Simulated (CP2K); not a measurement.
# One shape, several levels: C3H3 (propargyl radical)

Aim: a comparison of 4 runs (DFTB2, PM3, PM6, GFN1-xTB) of C3H3 (propargyl radical). 

The calculation is run with CP2K 2026.2.

3 further runs of the same task are left out: 3 that didn't finish.

**1. Starting point**

The species is C3H3 (6 atoms), meant as a doublet with charge 0. SMILES: `[CH]=C=C`. The C3–H5 distance was set to 1.624 Å, away from the relaxed value. At this shape a bond of the SMILES string is far longer than usual.

Bond lengths: C1–C2 1.221 Å, C2–C3 1.363 Å, C1–H4 1.064 Å, C3–H6 1.083 Å. Angles: C1–C2–C3 180.0°, C2–C1–H4 180.0°, C2–C3–H6 120.7°. A long bond or contact: C3–H5 1.624 Å.

**2. A single-point energy at DFTB2 (run 1)**

File molecule.xyz:

```xyz
6

C     -1.763054    -0.355330    -0.385105
C     -0.709014    -0.053080     0.151535
C      0.467996     0.284540     0.750905
H     -2.681724    -0.618990    -0.852505
H      1.865050     0.234380    -0.075790
H      0.492326     0.592070     1.788775
```

File gas.inp:

```
&GLOBAL
  PROJECT_NAME gas
  RUN_TYPE ENERGY
  PRINT_LEVEL MEDIUM
&END GLOBAL

&FORCE_EVAL
  METHOD QUICKSTEP
  &DFT
    CHARGE 0
    MULTIPLICITY 2
    LSD T
    &QS
      METHOD DFTB
      EPS_DEFAULT 1.0E-10
      &DFTB
        SELF_CONSISTENT T
        &PARAMETER
          PARAM_FILE_PATH DFTB/scc
          PARAM_FILE_NAME scc_parameter
          UFF_FORCE_FIELD uff_table
        &END PARAMETER
      &END DFTB
    &END QS
    &POISSON
      PERIODIC NONE
      POISSON_SOLVER ANALYTIC
    &END POISSON
    &SCF
      SCF_GUESS ATOMIC
      EPS_SCF 1.0E-06
      MAX_SCF 40
      &OT ON
        MINIMIZER CG
        PRECONDITIONER FULL_SINGLE_INVERSE
      &END OT
      &OUTER_SCF
        EPS_SCF 1.0E-06
        MAX_SCF 10
      &END OUTER_SCF
    &END SCF
    &PRINT
      &MOMENTS
        PERIODIC F
        REFERENCE COM
        MAX_MOMENT 1
      &END MOMENTS
      &MO_CUBES
        NLUMO 3
        NHOMO -1
        WRITE_CUBE F
      &END MO_CUBES
      &HIRSHFELD OFF
      &END HIRSHFELD
    &END PRINT
  &END DFT
  &SUBSYS
    &CELL
      ABC [angstrom] 16.5 13.2 14.6
      PERIODIC NONE
    &END CELL
    &TOPOLOGY
      COORD_FILE_NAME molecule.xyz
      COORD_FILE_FORMAT XYZ
      &CENTER_COORDINATES
      &END CENTER_COORDINATES
    &END TOPOLOGY
  &END SUBSYS
&END FORCE_EVAL
```

Command:

```console
$ OMP_NUM_THREADS=1 cp2k.psmp -i gas.inp -o gas.out
```

The program printed:

```text
CP2K| version string:                                       CP2K version 2026.2
[...]
 GLOBAL| Method name                                                        CP2K
[...]
 GLOBAL| Run type                                                         ENERGY
[...]
                             - Atoms:                                          6
[...]
                             - Spherical basis functions:                     15
[...]
 Number of electrons:                                                          8
[...]
     1 OT CG       0.80E-01    0.0     0.16670416        -3.5023581423 -3.50E+00
[...]
     5 OT CG       0.24E+00    0.0     0.00000070        -6.0633205671 -4.11E-11
  *** SCF run converged in     5 steps ***
[...]
 TB_DIPOLE| Moment [Debye]         -0.41925450       0.00743223       0.22300548
 TB_DIPOLE| Derivative [a.u.]       0.00000000       0.00000000       0.00000000
 *** WARNING in qs_scf_post_tb.F:608 :: Printing of MO cube files not ***
 *** implemented for TB methods.                                      ***
 ENERGY| Total FORCE_EVAL ( QS ) energy [hartree]             -6.063320567054904
[...]
```

It took 0.82 s on 1 thread of Arm Neoverse V2, shared host.

**3. The energy at PM3 (run 2)**

File mol.inp:

```
&force_eval
   method Quickstep
   &dft
      charge 0
      multiplicity 2
      spin_polarized T
      &qs
         method PM3
         eps_default 1.0E-10
         &se
            &coulomb
               cutoff [angstrom] 50
               rc_range [angstrom] 0
            &end coulomb
            &exchange
               cutoff [angstrom] 50
               rc_range [angstrom] 0
            &end exchange
         &end se
      &end qs
      &poisson
         periodic NONE
         poisson_solver ANALYTIC
      &end poisson
      &scf
         scf_guess ATOMIC
         eps_scf 1.0E-07
         max_scf 80
         added_mos 2
         &diagonalization
            algorithm STANDARD
         &end diagonalization
         &mixing
            method DIRECT_P_MIXING
            alpha 0.4
         &end mixing
      &end scf
      &print
         &moments
            periodic F
            reference COM
            max_moment 1
         &end moments
         &mo ON
            energies T
            occupation_numbers T
            ndigits 6
            &each
               qs_scf 0
            &end each
            add_last NUMERIC
         &end mo
         &hirshfeld OFF
         &end hirshfeld
      &end print
   &end dft
   &subsys
      &cell
         abc [angstrom] 12.5 9.2 10.6
         periodic NONE
      &end cell
      &coord
         SCALED T
         C    0.39162264   0.46284022   0.41950566
         C    0.47594584   0.49569348   0.47013208
         C    0.57010664   0.53239130   0.52667642
         H    0.31812904   0.43418152   0.37541132
         H    0.68187096   0.52693913   0.44868632
         H    0.57205304   0.56581848   0.62458868
      &end coord
   &end subsys
&end force_eval

&global
   project mol
   run_type ENERGY
   print_level MEDIUM
&end global
```

Command:

```console
$ OMP_NUM_THREADS=1 cp2k.psmp -i mol.inp -o mol.out
```

The program printed:

```text
CP2K| version string:                                       CP2K version 2026.2
[...]
 GLOBAL| Method name                                                        CP2K
[...]
 GLOBAL| Run type                                                         ENERGY
[...]
                             - Atoms:                                          6
[...]
                             - Spherical basis functions:                     15
[...]
 Number of electrons:                                                          8
[...]
     1 P_Mix/Diag. 0.40E+00    0.0     0.36309618       -10.2660636081 -1.03E+01
[...]
    33 DIIS/Diag.  0.75E-07    0.0     0.00000008       -14.5805225576 -1.51E-13
  *** SCF run converged in    33 steps ***
  Core-core repulsion energy [eV]:                            587.65130018110597
  Core Hamiltonian energy [eV]:                              -594.82297278997430
  Two-electron integral energy [eV]:                         -779.16904707193316
  Electronic energy [eV]:                                    -984.40749632594088
  Total energy [eV]:                                         -396.75619614483486
  Atomic reference energy [eV]:                               401.91925669923199
  Heat of formation [kcal/mol]:                               119.06301430700606
[...]
 SE_DIPOLE| Moment [Debye]          0.02504839      -0.00453242      -0.02848771
 SE_DIPOLE| Derivative [a.u.]       0.00000000       0.00000000       0.00000000
 ENERGY| Total FORCE_EVAL ( QS ) energy [hartree]            -14.580522557629521
[...]
```

Wall time 0.26 s (1 thread of Arm Neoverse V2, shared host).

Run 3 isn't shown in full; the table further down has it.

**4. The energy at GFN1-xTB (run 4)**

File mol.inp:

```
&GLOBAL
 PROJECT_NAME mol
 RUN_TYPE ENERGY
 PRINT_LEVEL MEDIUM
&END GLOBAL

&FORCE_EVAL
 METHOD QS
 &DFT
  MULTIPLICITY 2
  LSD T
  &QS
   METHOD XTB
   EPS_DEFAULT 1.0E-10
   &XTB
    GFN_TYPE 1
    CHECK_ATOMIC_CHARGES F
   &END XTB
  &END QS
  ! no periodic images
  &POISSON
   PERIODIC NONE
   POISSON_SOLVER ANALYTIC
  &END POISSON
  &SCF
   SCF_GUESS ATOMIC
   EPS_SCF 1.0E-06
   MAX_SCF 80
   &DIAGONALIZATION
    ALGORITHM STANDARD
   &END DIAGONALIZATION
   &MIXING
    METHOD BROYDEN_MIXING
    ALPHA 0.3
    NBUFFER 8
   &END MIXING
  &END SCF
  &PRINT
   &MOMENTS
    PERIODIC F
    REFERENCE COM
    MAX_MOMENT 1
   &END MOMENTS
   &MO ON
    ENERGIES T
    OCCUPATION_NUMBERS T
    NDIGITS 6
    &EACH
     QS_SCF 0
    &END EACH
    ADD_LAST NUMERIC
   &END MO
   &HIRSHFELD OFF
   &END HIRSHFELD
  &END PRINT
 &END DFT
 ! structure
 &SUBSYS
  ! box in angstrom
  &CELL
   ABC 16.5 13.2 14.6
   PERIODIC NONE
  &END CELL
  &COORD
   C      6.895283     6.258130     6.446760
   C      7.949323     6.560380     6.983400
   C      9.126333     6.898000     7.582770
   H      5.976613     5.994470     5.979360
   H     10.523387     6.847840     6.756075
   H      9.150663     7.205530     8.620640
  &END COORD
 &END SUBSYS
&END FORCE_EVAL
```

Command:

```console
$ OMP_NUM_THREADS=1 cp2k.psmp mol.inp > mol.out
```

The program printed:

```text
CP2K| version string:                                       CP2K version 2026.2
[...]
 GLOBAL| Method name                                                        CP2K
[...]
 GLOBAL| Run type                                                         ENERGY
[...]
                             - Atoms:                                          6
[...]
                             - Spherical basis functions:                     18
[...]
 Number of electrons:                                                          8
[...]
     1 NoMix/Diag. 0.30E+00    0.0     0.03440413        -7.7374283773 -7.74E+00
[...]
    24 Broy./Diag. 0.30E+00    0.0     0.00000087        -7.7378960322 -8.01E-08
  *** SCF run converged in    24 steps ***
[...]
 TB_DIPOLE| Moment [Debye]         -0.03557215       0.02504031       0.10246338
 TB_DIPOLE| Derivative [a.u.]       0.00000000       0.00000000       0.00000000
[...]
 ENERGY| Total FORCE_EVAL ( QS ) energy [hartree]             -7.737896032177683
[...]
```

Wall time 0.28 s (1 thread of Arm Neoverse V2, shared host).

**5. All runs side by side**

```csv
run,level,SCF convergence threshold,iteration cap,energy (Eh),dipole moment (D),wall time
1,DFTB2,1e-06,40,-6.063321,0.47,0.82 s
2,PM3,1e-07,80,-14.580523,0.04,0.26 s
3,PM6,1e-07,40,-14.818285,1.01,1.2 s
4,GFN1-xTB,1e-06,80,-7.737896,0.11,0.28 s
```

**6. Results**

| quantity | value |
| --- | --- |
| run 4: total energy | -7.73790 Eh |
| run 4: dipole moment (from atomic charges alone) | 0.11 D |
| run 4: HOMO energy (highest over α and β) | -9.94 eV |
| run 4: dispersion energy | -3.44 kJ/mol |

In words: The dipole moment (its size) runs from 0.04 D (PM3) to 1.01 D (PM6). Some of these are taken from atomic charges alone. Force-field and semi-empirical energies have zeros of their own, so their totals don't compare. All runs together took 2.5 s, the longest 1.2 s.
